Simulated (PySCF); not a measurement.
Species: C₃H₄FNO.
Atom-mapped SMILES: `[CH3:1][O:2][C@H:3]([F:4])[C:5]#[N:6]` (hydrogens: H7, H8, H9 on C1; H10 on C3)

Theory: TDDFT CAM-B3LYP/def2-SVPD, vertical, gas phase, core orbitals frozen in the response in PySCF. One conformer (not necessarily the lowest) at the GFN2-xTB geometry, without solvent, vibrations or thermal averaging. Torsions of this conformer, `[CH3:1][O:2][C@H:3]([F:4])[C:5]#[N:6]`: C1–O2–C3–F4 -68°.

Lowest singlets, with some entries withheld (?).

```csv
state,λ (nm),f,"main configurations (H = HOMO, L = LUMO)"
S1,162.7,?,"H-1→L+1 (24%), H-2→L (19%), H-1→L (13%)"
S2,155.2,?,"H→L (21%), H-1→L+1 (18%), H-2→L (18%)"
S3,154.3,?,"H→L+1 (29%), H-2→L+1 (18%), H-1→L+2 (11%)"
S4,149.2,?,"H→L+1 (32%), H→L (27%), H-2→L+2 (10%)"
S5,147.5,?,"H→L (38%), H→L+1 (28%), H-2→L (10%)"
S6,139.7,?,"H-3→L (22%), H-4→L (18%), H-4→L+1 (14%)"
S7,137.7,?,H→L+2 (80%)
S8,135.5,?,"H-3→L+1 (17%), H-4→L+1 (13%), H-1→L (12%)"
```

(1) What stands in place of each question mark?

(2) Where do the lowest triplets lie (Tamm–Dancoff)?

(3) How far apart are S3 and S8, in eV and cm⁻¹?

(4) Which level carries the most intensity, and what share of the listed sum of f?

Answers

(1) 
- S1: f = 0.0018
- S2: f = 0.0036
- S3: f = 0.0043
- S4: f = 0.011
- S5: f = 0.039
- S6: f = 0.020
- S7: f = 0.019
- S8: f = 0.013

(2) T1 6.33 eV, H-2→L+1 (32%), H-1→L (13%), H-2→L (9%); T2 6.89 eV, H-2→L+1 (25%), H-1→L (21%), H-3→L (10%); T3 6.93 eV, H-1→L+1 (21%), H-2→L (20%), H-2→L+2 (12%). E(S1) − E(T1) = +1.29 eV.

(3) 9.148 − 8.037 = 1.111 eV, or about 8960 cm⁻¹.

(4) S5, with f = 0.039 of 0.113, 35%.

Time and hardware: the TDDFT CAM-B3LYP/def2-SVPD run behind this (10 atoms in its input) needed 19 s (wall time) on one thread (processor not recorded).
